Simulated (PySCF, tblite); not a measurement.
# C3H7F, a complex of two parts: infrared bands, NMR shifts, interaction energy, spin-spin couplings and electronic excitations, part 3 of 3

tblite 0.8.0 and PySCF 2.14.0. Atoms count from 0, parts from 1.

### Step 9. Counterpoise and decomposition: B97-D3(BJ)/6-31+G*

Job settings and geometry (Å):

```
{"job": {"kind": "inter", "xc": "B97-D3(BJ)", "basis": "6-31+G*"}, "charge": 0, "multiplicity": 1, "parts": [{"atoms": "0-4", "charge": 0, "multiplicity": 1}, {"atoms": "5-10", "charge": 0, "multiplicity": 1}]}
C     -0.112776     0.053041    -0.187751
F      1.157227    -0.445185    -0.160876
H     -0.673989    -0.494578    -0.945559
H     -0.548685    -0.089133     0.801847
H     -0.053204     1.112740    -0.438135
C      0.161278    -0.246631     3.452207
C      1.193097    -0.995627     3.123276
H     -0.792783    -0.671350     3.722047
H      0.221537     0.829768     3.470805
H      1.134212    -2.071257     3.102541
H      2.142804    -0.568703     2.848621
```

With the program's defaults for keys left out, this is: B97-D3(BJ)/6-31+G* interaction energy, counterpoise and uncorrected, gas phase.

Output:

```text
part 1, own basis, geometry of the cluster
coarse grid: 4032 points
cycle   1  E = -139.6412495449  dE =  3.370e-02  |g| = 4.286e-01  |ddm| = 1.656e+00
cycle   2  E = -139.5646415506  dE =  7.661e-02  |g| = 8.155e-01  |ddm| = 8.663e-01
cycle   3  E = -139.6738772543  dE = -1.092e-01  |g| = 5.853e-02  |ddm| = 5.526e-01
cycle   4  E = -139.6745536329  dE = -6.764e-04  |g| = 2.350e-02  |ddm| = 5.614e-02
cycle   5  E = -139.6746828091  dE = -1.292e-04  |g| = 3.480e-03  |ddm| = 1.943e-02
cycle   6  E = -139.6746855234  dE = -2.714e-06  |g| = 1.433e-04  |ddm| = 2.628e-03
final grid: 38928 points
cycle   7  E = -139.6694558850  dE =  3.107e-06  |g| = 1.209e-02  |ddm| = 1.389e-02
cycle   8  E = -139.6693973451  dE =  5.854e-05  |g| = 2.255e-02  |ddm| = 1.990e-02
cycle   9  E = -139.6694789004  dE = -8.156e-05  |g| = 5.437e-04  |ddm| = 1.314e-02
cycle  10  E = -139.6694789744  dE = -7.401e-08  |g| = 7.624e-05  |ddm| = 4.545e-04
cycle  11  E = -139.6694789759  dE = -1.501e-09  |g| = 7.260e-06  |ddm| = 8.460e-05
cycle  12  E = -139.6694789759  dE = -1.347e-11  |g| = 9.332e-07  |ddm| = 7.997e-06
converged SCF energy = -139.6694789759

part 2, own basis, geometry of the cluster
coarse grid: 4656 points
cycle   1  E = -78.5132036030  dE =  1.985e-02  |g| = 3.651e-01  |ddm| = 2.005e+00
cycle   2  E = -78.4782327713  dE =  3.497e-02  |g| = 5.035e-01  |ddm| = 7.900e-01
cycle   3  E = -78.5527543900  dE = -7.452e-02  |g| = 5.809e-03  |ddm| = 4.715e-01
cycle   4  E = -78.5527646796  dE = -1.029e-05  |g| = 1.949e-03  |ddm| = 1.455e-02
cycle   5  E = -78.5527643110  dE =  3.686e-07  |g| = 2.263e-03  |ddm| = 3.557e-03
final grid: 43904 points
cycle   6  E = -78.5294275021  dE = -7.235e-06  |g| = 5.682e-03  |ddm| = 1.684e-02
cycle   7  E = -78.5293807519  dE =  4.675e-05  |g| = 1.394e-02  |ddm| = 1.654e-02
cycle   8  E = -78.5294367342  dE = -5.598e-05  |g| = 4.301e-04  |ddm| = 1.183e-02
cycle   9  E = -78.5294367853  dE = -5.104e-08  |g| = 4.870e-05  |ddm| = 4.236e-04
cycle  10  E = -78.5294367859  dE = -6.725e-10  |g| = 4.694e-06  |ddm| = 4.870e-05
converged SCF energy = -78.5294367859

part 1, own basis, relaxed alone
coarse grid: 4032 points
cycle   1  E = -139.6412120394  dE =  3.378e-02  |g| = 4.281e-01  |ddm| = 1.657e+00
cycle   2  E = -139.5649217370  dE =  7.629e-02  |g| = 8.140e-01  |ddm| = 8.652e-01
cycle   3  E = -139.6737621986  dE = -1.088e-01  |g| = 5.850e-02  |ddm| = 5.518e-01
cycle   4  E = -139.6744374541  dE = -6.753e-04  |g| = 2.349e-02  |ddm| = 5.607e-02
cycle   5  E = -139.6745665397  dE = -1.291e-04  |g| = 3.481e-03  |ddm| = 1.944e-02
cycle   6  E = -139.6745692576  dE = -2.718e-06  |g| = 1.427e-04  |ddm| = 2.629e-03
final grid: 38928 points
cycle   7  E = -139.6694879678  dE =  2.427e-06  |g| = 1.186e-02  |ddm| = 1.397e-02
cycle   8  E = -139.6694317087  dE =  5.626e-05  |g| = 2.212e-02  |ddm| = 1.955e-02
cycle   9  E = -139.6695101441  dE = -7.844e-05  |g| = 5.492e-04  |ddm| = 1.291e-02
cycle  10  E = -139.6695102196  dE = -7.553e-08  |g| = 7.787e-05  |ddm| = 4.602e-04
cycle  11  E = -139.6695102212  dE = -1.562e-09  |g| = 7.496e-06  |ddm| = 8.582e-05
cycle  12  E = -139.6695102212  dE = -1.401e-11  |g| = 9.708e-07  |ddm| = 8.333e-06
converged SCF energy = -139.6695102212

part 2, own basis, relaxed alone
coarse grid: 4656 points
cycle   1  E = -78.5136915635  dE =  2.104e-02  |g| = 3.651e-01  |ddm| = 2.005e+00
cycle   2  E = -78.4786466371  dE =  3.504e-02  |g| = 5.038e-01  |ddm| = 7.897e-01
cycle   3  E = -78.5532401363  dE = -7.459e-02  |g| = 5.747e-03  |ddm| = 4.712e-01
cycle   4  E = -78.5532512269  dE = -1.109e-05  |g| = 5.830e-04  |ddm| = 1.402e-02
cycle   5  E = -78.5532513248  dE = -9.796e-08  |g| = 1.026e-04  |ddm| = 9.250e-04
final grid: 43904 points
cycle   6  E = -78.5294143527  dE = -1.609e-05  |g| = 1.225e-03  |ddm| = 1.841e-02
cycle   7  E = -78.5294140304  dE =  3.222e-07  |g| = 1.621e-03  |ddm| = 2.474e-03
cycle   8  E = -78.5294147657  dE = -7.353e-07  |g| = 2.164e-04  |ddm| = 1.503e-03
cycle   9  E = -78.5294147748  dE = -9.023e-09  |g| = 1.246e-04  |ddm| = 2.860e-04
cycle  10  E = -78.5294147792  dE = -4.469e-09  |g| = 3.529e-06  |ddm| = 1.103e-04
cycle  11  E = -78.5294147792  dE = -3.439e-12  |g| = 4.625e-07  |ddm| = 5.937e-06
converged SCF energy = -78.5294147792

cluster
final grid: 82832 points
cycle   1  E = -218.1972536234  dE = -1.021e-03  |g| = 2.881e-02  |ddm| = 4.708e-01
cycle   2  E = -218.1960227653  dE =  1.231e-03  |g| = 7.165e-02  |ddm| = 1.059e-01
cycle   3  E = -218.1975170690  dE = -1.494e-03  |g| = 3.674e-03  |ddm| = 6.588e-02
cycle   4  E = -218.1975206959  dE = -3.627e-06  |g| = 1.174e-03  |ddm| = 6.477e-03
cycle   5  E = -218.1975210531  dE = -3.572e-07  |g| = 1.988e-04  |ddm| = 1.395e-03
cycle   6  E = -218.1975210579  dE = -4.815e-09  |g| = 9.665e-05  |ddm| = 2.117e-04
cycle   7  E = -218.1975210598  dE = -1.824e-09  |g| = 6.751e-06  |ddm| = 8.158e-05
cycle   8  E = -218.1975210598  dE = -7.105e-12  |g| = 1.583e-06  |ddm| = 1.736e-05
converged SCF energy = -218.1975210598

part 1 in the basis of the cluster
final grid: 82832 points
cycle   1  E = -139.6695974148  dE = -1.195e-04  |g| = 4.373e-04  |ddm| = 3.420e-01
cycle   2  E = -139.6695973952  dE =  1.962e-08  |g| = 6.020e-04  |ddm| = 1.315e-03
cycle   3  E = -139.6695974536  dE = -5.845e-08  |g| = 1.290e-04  |ddm| = 4.545e-04
cycle   4  E = -139.6695974563  dE = -2.644e-09  |g| = 1.861e-05  |ddm| = 1.098e-04
cycle   5  E = -139.6695974563  dE = -7.077e-11  |g| = 7.912e-06  |ddm| = 2.146e-05
converged SCF energy = -139.6695974563

part 2 in the basis of the cluster
final grid: 82832 points
cycle   1  E = -78.5295614675  dE = -1.271e-04  |g| = 3.040e-04  |ddm| = 1.952e-01
cycle   2  E = -78.5295614984  dE = -3.091e-08  |g| = 2.748e-04  |ddm| = 1.638e-03
cycle   3  E = -78.5295615176  dE = -1.922e-08  |g| = 7.813e-05  |ddm| = 3.325e-04
cycle   4  E = -78.5295615185  dE = -8.971e-10  |g| = 5.540e-05  |ddm| = 1.085e-04
cycle   5  E = -78.5295615193  dE = -8.343e-10  |g| = 1.277e-05  |ddm| = 5.767e-05
converged SCF energy = -78.5295615193

Interaction energy (kcal/mol)
  counterpoise       -0.801
  uncorrected        -0.956
  dispersion part    -1.829
  deformation         0.006
  binding            -0.795

Decomposition of the uncorrected value (kcal/mol)
  electrostatic      -1.575
  Pauli               3.256
  orbital            -0.809
  dispersion         -1.829

Charge of each part in the cluster: 0.000 -0.000
```

Wall time 18 s (1 thread of AMD EPYC, shared host); peak memory 0.47 GiB.

In short: -0.80 kcal/mol with counterpoise, basis-set superposition error 0.15.

### Step 10. TDDFT and polarisability: BP86/aug-cc-pVDZ

Same as in step 9 but for these lines:

```diff
@@ -1,2 +1,2 @@
-{"job": {"kind": "inter", "xc": "B97-D3(BJ)", "basis": "6-31+G*"}, "charge": 0, "multiplicity": 1, "parts": [{"atoms": "0-4", "charge": 0, "multiplicity": 1}, {"atoms": "5-10", "charge": 0, "multiplicity": 1}]}
+{"job": {"kind": "uv", "xc": "BP86", "basis": "aug-cc-pVDZ", "nstates": 3, "ntriplets": 2, "tda": true, "scf": {"max_cycle": 1}}, "charge": 0, "multiplicity": 1, "parts": [{"atoms": "0-4", "charge": 0, "multiplicity": 1}, {"atoms": "5-10", "charge": 0, "multiplicity": 1}]}
 C     -0.112776     0.053041    -0.187751
```

Method: TDA BP86/aug-cc-pVDZ, vertical, gas phase, core orbitals frozen in the response.

Output:

```text
final grid: 82832 points
cycle   1  E = -218.2744774411  dE =  7.356e-02  |g| = 5.289e-01  |ddm| = 8.731e+00
SCF not converged, last energy = -218.2744774411
```

Run time: 5.9 s. Hardware: 1 thread of AMD EPYC, shared host; peak memory 0.49 GiB.

Why it failed: The cap of 1 cycle ended the SCF at a gradient of 5.3e-01. The remedy is to raise the cap. Numbers printed on the way are no properties of the molecule.

### Step 11. Interaction energy: minimum 2 of the search, PBE0-D3(BJ)/def2-TZVP

Job settings and geometry (Å):

```
{"job": {"kind": "inter", "xc": "PBE0", "basis": "def2-TZVP", "disp": "d3bj"}, "charge": 0, "multiplicity": 1, "parts": [{"atoms": "0-4", "charge": 0, "multiplicity": 1}, {"atoms": "5-10", "charge": 0, "multiplicity": 1}]}
C      0.080383    -0.156950    -0.051782
F      1.285184    -0.797076    -0.053820
H     -0.579158    -0.675759    -0.748234
H     -0.320497    -0.194540     0.961514
H      0.243748     0.875372    -0.362522
C     -0.459530     3.800933     1.418106
C     -1.179585     3.211869     0.486353
H     -0.595181     3.584194     2.464826
H      0.298827     4.529261     1.181886
H     -1.939108     2.484504     0.724197
H     -1.051597     3.433574    -0.560847
```

Level: PBE0-D3(BJ)/def2-TZVP interaction energy, counterpoise and uncorrected, gas phase.

Output:

```text
part 1, own basis, geometry of the cluster
coarse grid: 4032 points
cycle   1  E = -139.6252299773  dE =  2.774e-02  |g| = 4.165e-01  |ddm| = 1.358e+00
cycle   2  E = -139.5997815265  dE =  2.545e-02  |g| = 6.075e-01  |ddm| = 5.353e-01
cycle   3  E = -139.6523790877  dE = -5.260e-02  |g| = 3.119e-02  |ddm| = 3.025e-01
cycle   4  E = -139.6525233759  dE = -1.443e-04  |g| = 1.185e-02  |ddm| = 2.048e-02
cycle   5  E = -139.6525533053  dE = -2.993e-05  |g| = 3.257e-03  |ddm| = 8.037e-03
cycle   6  E = -139.6525554352  dE = -2.130e-06  |g| = 1.880e-04  |ddm| = 2.041e-03
final grid: 38928 points
cycle   7  E = -139.6534961112  dE = -2.785e-05  |g| = 4.940e-03  |ddm| = 1.827e-02
cycle   8  E = -139.6534950943  dE =  1.017e-06  |g| = 5.548e-03  |ddm| = 5.303e-03
cycle   9  E = -139.6535014288  dE = -6.334e-06  |g| = 7.403e-04  |ddm| = 2.762e-03
cycle  10  E = -139.6535015021  dE = -7.335e-08  |g| = 1.775e-04  |ddm| = 4.398e-04
cycle  11  E = -139.6535015066  dE = -4.516e-09  |g| = 1.512e-05  |ddm| = 8.492e-05
cycle  12  E = -139.6535015067  dE = -2.973e-11  |g| = 1.402e-06  |ddm| = 8.973e-06
converged SCF energy = -139.6535015067

part 2, own basis, geometry of the cluster
coarse grid: 4656 points
cycle   1  E = -78.4948674886  dE =  3.705e-02  |g| = 2.871e-01  |ddm| = 1.578e+00
cycle   2  E = -78.4937704623  dE =  1.097e-03  |g| = 2.978e-01  |ddm| = 3.639e-01
cycle   3  E = -78.5170430306  dE = -2.327e-02  |g| = 4.554e-03  |ddm| = 1.944e-01
cycle   4  E = -78.5170494705  dE = -6.440e-06  |g| = 4.929e-04  |ddm| = 4.549e-03
final grid: 43904 points
cycle   5  E = -78.5120465906  dE = -1.888e-05  |g| = 4.956e-03  |ddm| = 2.350e-02
cycle   6  E = -78.5120462387  dE =  3.519e-07  |g| = 5.024e-03  |ddm| = 6.182e-03
cycle   7  E = -78.5120526913  dE = -6.453e-06  |g| = 2.847e-04  |ddm| = 3.134e-03
cycle   8  E = -78.5120526985  dE = -7.232e-09  |g| = 2.255e-04  |ddm| = 2.756e-04
cycle   9  E = -78.5120527115  dE = -1.304e-08  |g| = 1.571e-05  |ddm| = 1.300e-04
cycle  10  E = -78.5120527116  dE = -5.895e-11  |g| = 1.046e-06  |ddm| = 1.204e-05
converged SCF energy = -78.5120527116

part 1, own basis, relaxed alone: E = -139.6535022466 (as before)

part 2, own basis, relaxed alone: E = -78.5120539855 (as before)

cluster
final grid: 82832 points
cycle   1  E = -218.1657756039  dE = -5.605e-04  |g| = 9.956e-03  |ddm| = 2.715e-01
cycle   2  E = -218.1657500625  dE =  2.554e-05  |g| = 1.458e-02  |ddm| = 2.283e-02
cycle   3  E = -218.1658054531  dE = -5.539e-05  |g| = 1.773e-03  |ddm| = 9.200e-03
cycle   4  E = -218.1658061806  dE = -7.275e-07  |g| = 3.568e-04  |ddm| = 1.667e-03
cycle   5  E = -218.1658062093  dE = -2.874e-08  |g| = 1.399e-04  |ddm| = 6.044e-04
cycle   6  E = -218.1658062142  dE = -4.854e-09  |g| = 3.079e-05  |ddm| = 1.493e-04
cycle   7  E = -218.1658062143  dE = -1.623e-10  |g| = 1.050e-05  |ddm| = 2.358e-05
converged SCF energy = -218.1658062143

part 1 in the basis of the cluster
final grid: 82832 points
cycle   1  E = -139.6536117319  dE = -1.110e-04  |g| = 1.114e-03  |ddm| = 2.175e-01
cycle   2  E = -139.6536121392  dE = -4.073e-07  |g| = 1.082e-03  |ddm| = 1.140e-02
cycle   3  E = -139.6536123013  dE = -1.621e-07  |g| = 2.837e-04  |ddm| = 8.884e-04
cycle   4  E = -139.6536123121  dE = -1.084e-08  |g| = 5.912e-05  |ddm| = 4.398e-04
cycle   5  E = -139.6536123129  dE = -7.788e-10  |g| = 1.184e-05  |ddm| = 4.553e-05
converged SCF energy = -139.6536123129

part 2 in the basis of the cluster
final grid: 82832 points
cycle   1  E = -78.5120939439  dE = -4.245e-05  |g| = 4.729e-04  |ddm| = 4.849e-02
cycle   2  E = -78.5120941527  dE = -2.088e-07  |g| = 1.675e-04  |ddm| = 2.427e-03
cycle   3  E = -78.5120941583  dE = -5.558e-09  |g| = 1.191e-04  |ddm| = 2.590e-04
cycle   4  E = -78.5120941620  dE = -3.708e-09  |g| = 1.096e-05  |ddm| = 8.863e-05
cycle   5  E = -78.5120941620  dE = -2.299e-11  |g| = 6.081e-06  |ddm| = 9.624e-06
converged SCF energy = -78.5120941620

Interaction energy (kcal/mol)
  counterpoise       -0.752
  uncorrected        -0.849
  dispersion part    -0.689
  deformation         0.001
  binding            -0.750

Decomposition of the uncorrected value (kcal/mol)
  electrostatic      -0.615
  Pauli               0.826
  orbital            -0.371
  dispersion         -0.689

Charge of each part in the cluster: -0.001 0.001
```

Run time: 28 s. Hardware: 1 thread of AMD EPYC, shared host; peak memory 0.6 GiB.

In short: -0.75 kcal/mol with counterpoise, basis-set superposition error 0.10.

### Step 12. Comparing the runs

Energies in kcal/mol, with wall time:

```tsv
run	counterpoise	BSSE	electrostatic	Pauli	orbital	dispersion	time
PBE0-D3(BJ)/def2-TZVP	-0.98	0.27	-1.30	1.80	-0.87	-0.88	37 s
wB97X-D3(BJ)/def2-TZVP	-0.89	0.28	-1.32	1.97	-0.77	-1.04	51 s
B97-D3(BJ)/6-31+G*	-0.80	0.15	-1.57	3.26	-0.81	-1.83	18 s
minimum 2 of the search, PBE0-D3(BJ)/def2-TZVP	-0.75	0.10	-0.61	0.83	-0.37	-0.69	28 s
```

### Step 13. Results

This closing draws on all 3 parts.

```
                                                   quantity                                               value
                                  binding energy (GFN2-xTB)                                      -1.02 kcal/mol
                  strongest single infrared mode (GFN2-xTB)                                           3133 cm⁻¹
                     ¹³C shifts against TMS (PBE0/pcSseg-1)                              134.4, 128.6, 72.0 ppm
                      ¹H shifts against TMS (PBE0/pcSseg-1)        5.94, 5.87, 5.76, 5.73, 4.85, 4.38, 4.35 ppm
                   ¹⁹F shifts against CFCl3 (PBE0/pcSseg-1)                                          -298.2 ppm
                            largest proton shift on binding                                       H4, -0.27 ppm
   interaction energy, counterpoise (PBE0-D3(BJ)/def2-TZVP)                                      -0.98 kcal/mol
                                        superposition error                                       0.27 kcal/mol
                          binding energy (with deformation)                                      -0.95 kcal/mol
            ΔG of binding, 298 K, 1 atm (xTB thermal terms)                                       +6.1 kcal/mol
                largest coupling of the table (B3LYP/pcJ-1)                            ¹J(C,F) C0–F1, -222.3 Hz
                           lowest singlet (B3LYP/def2-SVPD)                         7.34 eV (169 nm), f = 0.101
                   brightest single state of those computed                         state 2, 7.68 eV, f = 0.224
                                             lowest triplet                                             4.59 eV
range of the interaction energy over the runs of this table                             -0.98 to -0.75 kcal/mol
                                                       runs  10, of which 1 failed and 0 ended on unsound input
```

In the structure that the search hands on, at its xTB geometry, the leading contact, judged by the atoms' radii, is H3···C5 (inside the van der Waals sum, 2.75 Å). At GFN2-xTB the lowest mode is imaginary (23i cm⁻¹), so the geometry is not a minimum there. On binding (GIAO PBE0/pcSseg-1 NMR shielding, non-relativistic, gas phase), H4 moves most among the protons, 0.27 ppm upfield. Of the attraction, electrostatic 43 %, dispersion 29 %, orbital 28 %; Pauli repulsion takes back 1.80 kcal/mol. The terms sum to the uncorrected energy, so the orbital term holds the superposition error. The superposition error is 27 % of the corrected value, which is itself small. With harmonic xTB thermal terms the free energy of binding in the gas phase is about +6.1 kcal/mol; soft modes make that rough, and the xTB geometry has an imaginary mode. The geometry is that of tight binding, not a minimum at this level, so the binding values are rough. In the run at B3LYP/pcJ-1, the largest coupling of the table is C0–F1, -222.3 Hz, of which the Fermi-contact term gives -275.6 Hz. The first singlet state (HOMO→LUMO+1 0.82, HOMO→LUMO 0.10) lies at 7.34 eV and is bright; of the 6 states computed, the strongest absorption comes from state 2 at 7.68 eV. The lowest triplet lies 2.75 eV below the lowest singlet (triplets in Tamm-Dancoff, singlets in full TDDFT). The interaction energy runs from -0.98 (PBE0-D3(BJ)/def2-TZVP) to -0.75 kcal/mol (minimum 2 of the search, PBE0-D3(BJ)/def2-TZVP).
